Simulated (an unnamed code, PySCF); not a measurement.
# Rock-salt MgS: band gap by level of theory

No measured gap is used here.

PBE-D3(BJ) is at its own relaxed cell (17.12 Å³/atom), the other levels at the measured cell (17.61 Å³/atom).

### Question
Put these levels in order of the band gap that they give for rock-salt MgS, smallest first: G0W0@PBE (PySCF), LDA (unnamed code), PBE-D3(BJ) (unnamed code), dielectric-dependent PBE hybrid (unnamed code).

### Answer
LDA (2.56 eV), PBE-D3(BJ) (2.85 eV), dielectric-dependent PBE hybrid (4.06 eV), G0W0@PBE (4.50 eV)

Computed values are for a static lattice.  The dielectric-dependent PBE hybrid took an exact-exchange fraction of 0.185 (1/ε∞ as computed). A ± on a computed value is a rough bar: the spread of its extrapolation, a floor set from checks against published values, or a statistical error. Values are at the measured cell; PBE-D3(BJ) at the level's own relaxed cell. Cutoffs and k meshes differ between the levels. The unnamed code's density-functional and Hartree–Fock values are scalar-relativistic unless marked +SOC, with PAW data made under PBE.
